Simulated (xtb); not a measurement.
CH$_{5}$N, triplet, at the geometry of the source list (a higher spin typed on purpose: for a closed-shell molecule this is an excited state). Base run: GFN2-xTB (xtb).

Input for xtb:
```
$ xtb mol.xyz --gfn 2 --uhf 2 --json

# file mol.xyz
7

C     -0.56500000     0.09650000    -0.01810000
N      0.84900000    -0.09110000    -0.30040000
H     -1.13450000    -0.61880000    -0.61070000
H     -0.84960000     1.10190000    -0.32720000
H     -0.83900000    -0.03220000     1.03900000
H      1.13770000    -1.02450000    -0.02250000
H      1.40140000     0.56820000     0.23990000
```

The base run was repeated with changes; each row names its change, and settings that it needs were set with it.

```tsv
change	ΔE vs base (kcal/mol)	dipole (D)	SCF cycles
base	0.000	1.21	9
acc = 0.0001	0.000	1.21	15
alpb = water	-2.55	1.67	10
etemp = 10000	-33.34	0.99	9
```

ALPB and GBSA are two models with their own fitted parameters for each solvent, which aren't always the measured dielectric constant.
